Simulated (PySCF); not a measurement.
A species of formula C5H8O has this rotational fingerprint, computed with PBE0/def2-SVPD in PySCF (dipole) on a GFN2-xTB geometry, gas phase:

```
Rotational constants : A = 7776, B = 2800, C = 2501 MHz
Dipole components    : |μa| = 0.33 D, |μb| = 0.00 D, |μc| = 0.75 D
Inertial defect      : -43.45 u·Å²
κ                    : -0.89
```

Question: Which structure is it? (One computed conformer of each.)
A. `[CH2:1]=[CH:2][CH2:3][O:4][CH:5]=[CH2:6]` with C1–C2–C3–O4 -137°, C2–C3–O4–C5 -179°, C3–O4–C5–C6 0°
B. `[CH3:1][O:2][C@:3]12[CH2:4][C@H:5]1[CH2:6]2` with C1–O2–C3–C4 -92°
C. `[CH2:1]=[C:2]=[CH:3][CH2:4][O:5][CH3:6]` with C2–C3–C4–O5 121°, C3–C4–O5–C6 -70°
D. `[OH:1][CH2:2][C@@H:3]1[C@H:4]2[CH2:5][C@@H:6]12` with H–O1–C2–C3 -55°, O1–C2–C3–C4 158°

Answer: B. It is CO[C@]12C[C@H]1C2, an asymmetric top, point group Cs. The candidates at the same level (rigid rotor, commonest isotopes):

```csv
SMILES,A (MHz),B (MHz),C (MHz),μa (D),μb (D),μc (D),Δ (u·Å²),point group,rotor
OC[C@@H]1[C@H]2C[C@@H]12,11648,2138,2013,1.66,0.11,1.21,-28.72,C1,near-prolate asymmetric top
C=C=CCOC,8261,1884,1664,1.03,0.73,0.37,-25.75,C1,near-prolate asymmetric top
C=CCOC=C,13736,1666,1540,0.44,0.75,0.24,-11.81,C1,near-prolate asymmetric top
CO[C@]12C[C@H]1C2,7776,2800,2501,0.33,0.00,0.75,-43.45,Cs,asymmetric top
```

`C=C=CCOC` has C 33 % too low; `OC[C@@H]1[C@H]2C[C@@H]12` has A 50 % too high; `C=CCOC=C` has A 77 % too high. In the right answer the mirror of this Cs structure is the ac plane, so μb vanishes by symmetry. No structure here is proved a minimum.

Cost: 4 timed runs behind this (TDDFT PBE0/def2-SVPD; inputs of 14 atoms) needed 19 to 72 s of wall time each, on one thread of Arm Neoverse V1 or Intel Xeon at 2.5 GHz (where recorded). Some hosts were shared, so the times are rough.
